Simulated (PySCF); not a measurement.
A run for PySCF: R-B3LYP/6-31G* on C2H6 (SMILES CC) with ghost functions, monomers drawn apart or pushed together.

```python
from pyscf import gto, scf, dft, mp
from pyscf.data.elements import chemcore

mol = gto.M(
    atom='''
    C     1.21966313    0.33010271    7.15196064
    C    -0.22805233   -0.10971075    6.95641639
    H     1.71588290    0.49968197    6.19468951
    H     1.79408732   -0.42555755    7.69141632
    H     1.27801495    1.25912060    7.72242881
    H    -0.80366000    0.64556448    6.41753971
    H    -0.72486862   -0.27906368    7.91373687
    H    -0.28752640   -1.03973070    6.38752807
    ghost-Si   -0.26225026   -0.05828708    0.21814180
    ghost-H   -0.04980039    1.27412395    0.82569890
    ghost-H   -1.64617342   -0.50909630    0.48457646
    ghost-H    0.69436918   -1.02382723    0.80310152
    ghost-H   -0.04378069    0.02655886   -1.24399954
    ''',
    basis='6-31g*',
    cart=True,
    charge=0, spin=0, verbose=3, max_memory=1800)
mf = dft.RKS(mol, xc='b3lyp')
mf.conv_tol = 1e-8
mf.max_cycle = 100
mf.kernel()
if not mf.converged:
    mf = mf.newton().run(mf.mo_coeff, mf.mo_occ)
```

The log:

```
converged SCF energy = -79.8303335293361
```

The run converged.

Cost: roughly 7 core-seconds.
